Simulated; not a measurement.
in.yaml

```yaml
crystal:
  periodic: [false, false, false]
  atoms:
    - {symbol: O, position_ang: [-1.068434, -0.027457, 0.000000]}
    - {symbol: H, position_ang: [-1.317744, 0.899119, 0.000000]}
    - {symbol: H, position_ang: [-0.176434, -0.027457, 0.000000]}
    - {symbol: O, position_ang: [1.162566, -0.027457, 0.000000]}
basis:
  gaussian: {orbitals: STO-3G}
magnetization: {spin_polarized: false, initial_magnetization: 2}
correlation: {active_space: {ras: {orbitals: [6, 2, 2], electrons: 11, max_holes: 2, max_particles: 2}, fixed_orbitals: true}}
scf: {lower_state_search: off}
```

```sh
$ dft run in.yaml --threads 1 --pin off --events-out ev --progress --plain --max-ram 2393MiB
```

Task: One thing in this input was set wrong on purpose, beside settings that are merely unusual. What is the gravest fault, and what does the program do?

Result: Electron count of the space is wrong. How the run ends: stopped by an error.
```
these checks for a lower state are left out or cut short: stability, starts, cluster_reference, orbital_swaps, neighbouring_geometries, increment
163 factors; integrals over basis functions are off by at most 3.4e-5 eV
mean field evaluation 1: about -4045.1786 eV, gradient 1.6e1 eV
mean field evaluation 2: about -4045.2279 eV, gradient 1.6e1 eV
mean field evaluation 4: about -4046.6758 eV, gradient 2.8e0 eV
mean field evaluation 8: about -4046.8227 eV, gradient 3.3e-2 eV
mean field evaluation 16: about -4046.8491 eV, gradient 1.3e-1 eV
mean field -4046.87172470 eV, -148.7197928144 hartree, gradient 2.3e-6 eV, S^2 2.000000; 0 other end points of the search recorded, 0 dependent functions left out
reference -4046.87172470 eV, -148.7197928144 hartree; 10, 8 occupied and 2, 4 virtual orbitals, 163 factors
Error: 11 electrons in 10 orbitals form no window around the highest filled level of the reference
```

The calculation behind this (4 atoms in its input) lasted 0.06 s of wall time on one thread of Arm Neoverse V1. The host was shared, so the time is rough. The program was a development build.
